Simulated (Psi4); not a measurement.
**C3N (cyanoethynyl radical): a chain of runs**

We compute a structure relaxation (doublet C3N, UB3LYP-D3(BJ)/6-31G*), then a single-point energy (singlet C3N+, B3LYP-D3(BJ)/6-31G*), then a geometry optimisation (singlet C3N+, B3LYP-D3(BJ)/6-31G*), then a single-point energy (doublet C3N, UB3LYP-D3(BJ)/6-31G*) of C3N. 

Program for the calculation: Psi4 1.11.

## Step 1: The structure to begin with

C3N has 4 atoms, charge 0, and is taken as a doublet. As SMILES, `[C]#CC#N`. Geometry: relaxed at GFN2-xTB. The run starts from this shape.

Bond lengths: C1–C2 1.205 Å, C2–C3 1.367 Å, C3–N4 1.145 Å. Angles: C1–C2–C3 179.9°, C2–C3–N4 180.0°.

## Step 2: A structure relaxation at UB3LYP-D3(BJ)/6-31G(d) (density fitting, Cartesian functions) (run 1)

The input, calc.py:

```python
import psi4

psi4.set_memory(1600000000)
psi4.set_num_threads(1)
psi4.core.set_output_file('run.log', False)

molecule = psi4.geometry("""
0 2
C      0.890320    -0.780830     1.451360
C      0.317470    -0.277960     0.518480
C     -0.331870     0.290700    -0.541070
N     -0.875920     0.768090    -1.428770
""")

options = {'reference': 'uks'}
psi4.set_options(options)

result, w = psi4.optimize('b3lyp-d3(bj)/6-31G*', molecule=molecule, return_wfn=True)
print(f'b3lyp-d3(bj)/6-31G* energy: {result:.10f} Eh')
print(molecule.to_string(dtype='xyz', units='Angstrom'))
```

On the command line:

```
$ python calc.py
```

run.log:

```text
[...]
  Running in c1 symmetry.
[...]
  Nuclear repulsion =   71.393833751484934
[...]
  Multiplicity = 2
[...]
  Nalpha       = 13
  Nbeta        = 12
[...]
    Number of basis functions: 60
[...]
   @DF-UKS iter   1:  -168.64893709916223   -4.17930e-01   1.04954e-02 ADIIS/DIIS
[...]
   @DF-UKS iter  13:  -168.85218572642003   -3.06386e-11   4.96094e-09 DIIS
[...]
   @S^2 Observed:                7.890848521E-01
[...]
    Orbital Energies [Eh]
    ---------------------
    Alpha Occupied:
       1A    -14.373586     2A    -10.309893     3A    -10.272701
       4A    -10.270941     5A     -0.935442     6A     -0.829289
       7A     -0.689160     8A     -0.447535     9A     -0.410412
      10A     -0.410412    11A     -0.392003    12A     -0.327367
      13A     -0.327366
    Alpha Virtual:
      14A     -0.070666    15A     -0.070666    16A      0.133312
      17A      0.133313    18A      0.164603    19A      0.292860
      20A      0.325908    21A      0.468311    22A      0.468312
      23A      0.508356    24A      0.557641    25A      0.557643
[...]
  @DF-UKS Final Energy:  -168.85218572642003
   => Energetics <=
    Nuclear Repulsion Energy =             70.6753833183347808
    One-Electron Energy =                -366.1973535090248220
    Two-Electron Energy =                 145.2496877871074048
    DFT Exchange-Correlation Energy =     -18.5752522624946685
    Empirical Dispersion Energy =          -0.0046510603427620
    VV10 Nonlocal Energy =                  0.0000000000000000
    Total Energy =                       -168.8521857264200321
[...]
 Multipole Moments:
 ------------------------------------------------------------------------------------
     Multipole            Electronic (a.u.)      Nuclear  (a.u.)        Total (a.u.)
 ------------------------------------------------------------------------------------
 L = 1.  Multiply by 2.5417464519 to convert [e a0] to [Debye]
 Dipole X            :          0.5309451            0.0024701            0.5334152
 Dipole Y            :         -0.4645780           -0.0021655           -0.4667435
 Dipole Z            :          0.8673558            0.0040290            0.8713848
 Magnitude           :                                                    1.1232510
[...]
  -Total Gradient:
     Atom            X                  Y                   Z
    ------   -----------------  -----------------  -----------------
       1       -0.000061864695     0.000064514149    -0.000088462530
       2        0.000149504711    -0.000141730054     0.000216849958
       3       -0.000178816622     0.000147576719    -0.000272676619
       4        0.000090897400    -0.000070095014     0.000143839212
[...]
    Final optimized geometry and variables:
    Molecular point group: c1
    Full point group: C1
    Geometry (in Angstrom), charge = 0, multiplicity = 2:
    C            0.932848102186    -0.818237982176     1.520730579534
    C            0.355894155388    -0.311560330413     0.581166903560
    C           -0.296358611143     0.259773308564    -0.483184232711
    N           -0.850427824162     0.745572011189    -1.387163918325
[...]
```

Standard output:

```text
Some dependencies such as QCElemental have not yet finished migration to pydantic v2. If issues are encountered please downgrade pydantic or upgrade QCElemental as appropriate
Optimizer: Optimization complete!
b3lyp-d3(bj)/6-31G* energy: -168.8521857264 Eh
4
0 2 C3N
C                     0.932848102186    -0.818237982176     1.520730579534
C                     0.355894155388    -0.311560330413     0.581166903560
C                    -0.296358611143     0.259773308564    -0.483184232711
N                    -0.850427824162     0.745572011189    -1.387163918325
```

It took 12 s on 1 thread of INTEL XEON PLATINUM 8581C at 2.30GHz (Emerald Rapids), shared host; peak memory 0.38 GiB.

Steps, from the record of the run:

| step | energy from the first frame kept (eV) | largest force (eV/Å) |
| --- | --- | --- |
| 0 | 0.0000 | 2.6530 |
| 1 | -0.0320 | 0.2255 |
| 2 | -0.0322 | 0.0184 |

After the run. Bond lengths: C1–C2 1.213 Å, C2–C3 1.373 Å, C3–N4 1.166 Å. Angles: C1–C2–C3 179.9°, C2–C3–N4 180.0°.

## Step 3: The singlet cation: a single-point energy at B3LYP-D3(BJ)/6-31G(d) (density fitting, Cartesian functions) (run 2)

The input, calc.inp:

```
memory 1.6 GB

molecule mol {
  1 1
  C      0.897760    -0.787469     1.463495
  C      0.320806    -0.280791     0.523932
  C     -0.331447     0.290542    -0.540419
  N     -0.885516     0.776341    -1.444399
  units angstrom
  symmetry c1
}


result, w = energy("b3lyp-d3bj/6-31G*", return_wfn=True)
```

On the command line:

```
$ psi4 calc.inp calc.out -n 1
```

calc.out:

```text
[...]
  Running in c1 symmetry.
[...]
  Nuclear repulsion =   70.675388443934779
[...]
  Multiplicity = 1
[...]
  Nalpha       = 12
  Nbeta        = 12
[...]
    Number of basis functions: 60
[...]
   @DF-RKS iter   1:  -167.93692270211952    2.50597e-01   1.25709e-02 ADIIS/DIIS
[...]
   @DF-RKS iter  13:  -168.37267899469265   -1.94214e-08   1.80146e-07 DIIS
[...]
    Orbital Energies [Eh]
    ---------------------
    Doubly Occupied:
       1A    -14.730325     2A    -10.607163     3A    -10.604472
       4A    -10.602632     5A     -1.272901     6A     -1.155934
       7A     -1.005486     8A     -0.719448     9A     -0.714686
      10A     -0.702285    11A     -0.626589    12A     -0.611303
[...]
  @DF-RKS Final Energy:  -168.37267899469265
   => Energetics <=
    Nuclear Repulsion Energy =             70.6753884439347786
    One-Electron Energy =                -358.2161082690776084
    Two-Electron Energy =                 137.4482091638920451
    DFT Exchange-Correlation Energy =     -18.2755172728033983
    Empirical Dispersion Energy =          -0.0046510606384520
    VV10 Nonlocal Energy =                  0.0000000000000000
    Total Energy =                       -168.3726789946926488
[...]
 Multipole Moments:
 ------------------------------------------------------------------------------------
     Multipole            Electronic (a.u.)      Nuclear  (a.u.)        Total (a.u.)
 ------------------------------------------------------------------------------------
 L = 1.  Multiply by 2.5417464519 to convert [e a0] to [Debye]
 Dipole X            :          0.2343729            0.0024701            0.2368430
 Dipole Y            :         -0.0705346           -0.0021655           -0.0727001
 Dipole Z            :          0.5637722            0.0040290            0.5678012
 Magnitude           :                                                    0.6194983
[...]
```

Wall time 3.9 s (1 thread of INTEL XEON PLATINUM 8581C at 2.30GHz (Emerald Rapids), shared host); peak memory 0.35 GiB.

## Step 4: The singlet cation: a geometry optimisation at B3LYP-D3(BJ)/6-31G(d) (density fitting, Cartesian functions) (run 3)

The input, job.dat:

```
memory 1600 MB

molecule molecule1 {
  1 1
  C      1.69652053    -1.48810074     2.76560473
  C      0.60623548    -0.53061809     0.99008799
  C     -0.62634405     0.54904481    -1.02124390
  N     -1.67338272     1.46707187    -2.72951852
  units bohr
  symmetry c1
}

set {
  basis 6-31G*
}

result, w = optimize('b3lyp-d3bj', return_wfn=True)
```

On the command line:

```
$ psi4 -i job.dat -o job.out -n 1
```

job.out:

```text
[...]
  Running in c1 symmetry.
[...]
  Nuclear repulsion =   70.675388521669120
[...]
  Multiplicity = 1
[...]
  Nalpha       = 12
  Nbeta        = 12
[...]
    Number of basis functions: 60
[...]
   @DF-RKS iter   1:  -167.93692270361228    2.50597e-01   1.25709e-02 ADIIS/DIIS
[...]
   @DF-RKS iter   9:  -168.40345676863248   -3.58114e-12   5.27111e-09 DIIS
[...]
    Orbital Energies [Eh]
    ---------------------
    Doubly Occupied:
       1A    -14.735408     2A    -10.630602     3A    -10.611850
       4A    -10.593846     5A     -1.255696     6A     -1.129637
       7A     -0.998697     8A     -0.708508     9A     -0.705866
      10A     -0.701673    11A     -0.624171    12A     -0.600604
[...]
  @DF-RKS Final Energy:  -168.40345676863248
   => Energetics <=
    Nuclear Repulsion Energy =             68.8129720076356364
    One-Electron Energy =                -354.7182450190410350
    Two-Electron Energy =                 135.7063116700469436
    DFT Exchange-Correlation Energy =     -18.1998857459886487
    Empirical Dispersion Energy =          -0.0046096812854140
    VV10 Nonlocal Energy =                  0.0000000000000000
    Total Energy =                       -168.4034567686324806
[...]
 Multipole Moments:
 ------------------------------------------------------------------------------------
     Multipole            Electronic (a.u.)      Nuclear  (a.u.)        Total (a.u.)
 ------------------------------------------------------------------------------------
 L = 1.  Multiply by 2.5417464519 to convert [e a0] to [Debye]
 Dipole X            :          0.2592150            0.0024576            0.2616726
 Dipole Y            :         -0.0650492           -0.0020277           -0.0670769
 Dipole Z            :          0.6466960            0.0041842            0.6508802
 Magnitude           :                                                    0.7047105
[...]
  -Total Gradient:
     Atom            X                  Y                   Z
    ------   -----------------  -----------------  -----------------
       1        0.000005425219    -0.000004323099     0.000004460585
       2        0.000011048189    -0.000027926513    -0.000019892804
       3       -0.000019336271     0.000059322965     0.000069736555
       4        0.000005278458    -0.000029271779    -0.000050468243
[...]
    Final optimized geometry and variables:
    Molecular point group: c1
    Full point group: C1
    Geometry (in Bohr), charge = 1, multiplicity = 1:
    C            1.859811125653    -1.773837382031     2.835035892648
    C            0.562825864056    -0.276817230598     1.217178156360
    C           -0.556748469147     0.511172727037    -0.875482801074
    N           -1.598981926373     1.319266228348    -2.722314754828
    Psi4 run time: 0:00:25.47
[...]
```

On the terminal:

```text
Optimizer: Optimization complete!
```

Run time: 26 s. Hardware: 1 thread of INTEL XEON PLATINUM 8581C at 2.30GHz (Emerald Rapids), shared host; peak memory 0.39 GiB.

Steps, from the record of the run:

| step | energy from the first frame kept (eV) | largest force (eV/Å) |
| --- | --- | --- |
| 0 | 0.0000 | 11.1243 |
| 1 | -0.7229 | 3.9674 |
| 2 | -0.8285 | 0.4567 |
| 3 | -0.8317 | 0.1460 |
| 4 | -0.8322 | 0.0642 |
| 5 | -0.8327 | 0.0769 |
| 6 | -0.8352 | 0.3813 |
| 7 | -0.8362 | 0.4315 |
| 8 | -0.8371 | 0.0692 |
| 9 | -0.8356 | 0.0782 |
| 10 | -0.8368 | 0.0413 |
| 11 | -0.8375 | 0.0419 |
| 12 | -0.8375 | 0.0048 |

After the run. Bond lengths: C1–C2 1.353 Å, C2–C3 1.323 Å, C3–N4 1.201 Å. Angles: C1–C2–C3 160.2°, C2–C3–N4 177.2°.

## Step 5: The energy at UB3LYP-D3(BJ)/6-31G(d) (density fitting, Cartesian functions) (run 4)

The input, c3n.dat:

```
memory 1600 mb

molecule system {
  0 2
  C      0.949081    -0.907905     1.443001
  C      0.262747    -0.115716     0.586868
  C     -0.329707     0.301270    -0.520521
  N     -0.881233     0.728895    -1.497822
}

set basis 6-31G*
set reference uks

energy('b3lyp-d3bj2b')
```

On the command line:

```
$ psi4 c3n.dat c3n.out -n 1
```

c3n.out:

```text
[...]
  Running in c1 symmetry.
[...]
  Nuclear repulsion =   68.812977033785955
[...]
  Multiplicity = 2
[...]
  Nalpha       = 13
  Nbeta        = 12
[...]
    Number of basis functions: 60
[...]
   @DF-UKS iter   1:  -168.64341507824821   -5.89822e-01   9.95519e-03 DIIS/ADIIS
[...]
   @DF-UKS iter  14:  -168.84849773107197   -4.04443e-08   6.48259e-07 DIIS
[...]
   @S^2 Observed:                7.896676129E-01
[...]
    Orbital Energies [Eh]
    ---------------------
    Alpha Occupied:
       1A    -14.417630     2A    -10.304399     3A    -10.299838
       4A    -10.289389     5A     -0.964861     6A     -0.835025
       7A     -0.699513     8A     -0.441207     9A     -0.430945
      10A     -0.427055    11A     -0.355963    12A     -0.337814
      13A     -0.315187
    Alpha Virtual:
      14A     -0.110885    15A     -0.094429    16A      0.062734
      17A      0.103536    18A      0.164114    19A      0.281332
      20A      0.387258    21A      0.463023    22A      0.474944
      23A      0.482816    24A      0.542259    25A      0.560926
[...]
  @DF-UKS Final Energy:  -168.84849773107197
   => Energetics <=
    Nuclear Repulsion Energy =             68.8129770337859554
    One-Electron Energy =                -362.2314773410315638
    Two-Electron Energy =                 143.0738980407800227
    DFT Exchange-Correlation Energy =     -18.4992857831732600
    Empirical Dispersion Energy =          -0.0046096814331333
    VV10 Nonlocal Energy =                  0.0000000000000000
    Total Energy =                       -168.8484977310719728
[...]
 Multipole Moments:
 ------------------------------------------------------------------------------------
     Multipole            Electronic (a.u.)      Nuclear  (a.u.)        Total (a.u.)
 ------------------------------------------------------------------------------------
 L = 1.  Multiply by 2.5417464519 to convert [e a0] to [Debye]
 Dipole X            :          0.0412152            0.0024576            0.0436728
 Dipole Y            :          0.0905276           -0.0020277            0.0884999
 Dipole Z            :          0.2423834            0.0041842            0.2465676
 Magnitude           :                                                    0.2655845
[...]
```

Wall time 5.1 s (1 thread of INTEL XEON PLATINUM 8581C at 2.30GHz (Emerald Rapids), shared host); peak memory 0.35 GiB.

## Step 6: Results

| quantity | value |
| --- | --- |
| run 1, UB3LYP-D3(BJ)/6-31G*: total energy at the end | -168.85219 Eh |
| run 1, UB3LYP-D3(BJ)/6-31G*: dipole moment | 2.86 D |
| run 1, UB3LYP-D3(BJ)/6-31G*: HOMO energy (highest over α and β) | -8.58 eV |
| run 1, UB3LYP-D3(BJ)/6-31G*: LUMO energy (lowest over α and β) | -6.20 eV |
| run 1, UB3LYP-D3(BJ)/6-31G*: dispersion energy | -12.21 kJ/mol |
| run 1, UB3LYP-D3(BJ)/6-31G*: ⟨S²⟩ | 0.789 |
| singlet cation, run 2: total energy | -168.37268 Eh |
| singlet cation, run 2: HOMO energy | -16.63 eV |
| singlet cation, run 2: LUMO energy | -15.69 eV |
| singlet cation, run 2: HOMO–LUMO gap | 0.95 eV |
| singlet cation, run 2: dispersion energy | -12.21 kJ/mol |
| singlet cation, run 3: total energy at the end | -168.40346 Eh |
| singlet cation, run 3: HOMO energy | -16.34 eV |
| singlet cation, run 3: LUMO energy | -14.90 eV |
| singlet cation, run 3: HOMO–LUMO gap | 1.44 eV |
| singlet cation, run 3: dispersion energy | -12.10 kJ/mol |
| run 4, UB3LYP-D3(BJ)/6-31G*: total energy | -168.84850 Eh |
| run 4, UB3LYP-D3(BJ)/6-31G*: dipole moment | 0.68 D |
| run 4, UB3LYP-D3(BJ)/6-31G*: HOMO energy (highest over α and β) | -8.31 eV |
| run 4, UB3LYP-D3(BJ)/6-31G*: LUMO energy (lowest over α and β) | -6.19 eV |
| run 4, UB3LYP-D3(BJ)/6-31G*: dispersion energy | -12.10 kJ/mol |
| run 4, UB3LYP-D3(BJ)/6-31G*: ⟨S²⟩ | 0.790 |
| adiabatic ionisation energy (to the singlet cation, no zero-point term) | 12.211 eV |

**Reading.** The adiabatic ionisation energy (to the singlet cation, no zero-point term) is 12.21 eV (1178 kJ/mol). The optimisation (run 1, UB3LYP-D3(BJ)/6-31G*) took 3 steps and changed the energy by -0.032 eV. The optimisation (singlet cation, run 3) took 13 steps and changed the energy by -0.838 eV.
